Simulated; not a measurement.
Reaction: C3H3 (SMILES [C]1=CC1, doublet) → C3H3 (SMILES [CH]=C=C, doublet)
Each species at its own B3LYP-D3(BJ)/def2-TZVP minimum.

Quantity: isomerisation energy (enthalpy at 298 K, B3LYP-D3(BJ) rigid-rotor harmonic-oscillator terms), in kcal/mol. Open shells are spin-unrestricted; no spin-orbit coupling. CBS(X,Y): correlation extrapolated as X^-3, Hartree-Fock from the larger set. A bracket is a step between two methods taken in the basis named. Functionals run without relativity, which enters their misses. Double hybrids freeze cores in their MP2 part. '+ core + X2C': CCSD(T) terms for core correlation (cc-pwCVTZ) and scalar relativity (cc-pVTZ-DK). The UHF reference of C3H3 ([C]1=CC1, doublet) is spin-contaminated (<S^2> up to 0.14 over the pure value in the sets run). The UHF reference of C3H3 ([CH]=C=C, doublet) is spin-contaminated (<S^2> up to 0.21 over the pure value in the sets run).

CCSD(T)/CBS(aug-cc-pVTZ,aug-cc-pVQZ) + [CCSDT(Q) - CCSD(T)]/aug-cc-pVDZ + core + X2C gives -40.9 kcal/mol.

### Question
What does PBE/def2-TZVPD give here, and how do the other levels compare?

### Answer
PBE gives -39.5 kcal/mol, 1.4 kcal/mol above it. Differences of the others: r2SCAN/def2-TZVPD -1.5; B3LYP/def2-TZVPD -3.1; wB97M-V/def2-TZVPD 0.4; B2PLYP/def2-TZVPD -1.6; CCSD(T)/CBS(cc-pVTZ,cc-pVQZ) + core + X2C 0.1 kcal/mol. Nearer than PBE: wB97M-V/def2-TZVPD, CCSD(T)/CBS(cc-pVTZ,cc-pVQZ) + core + X2C.
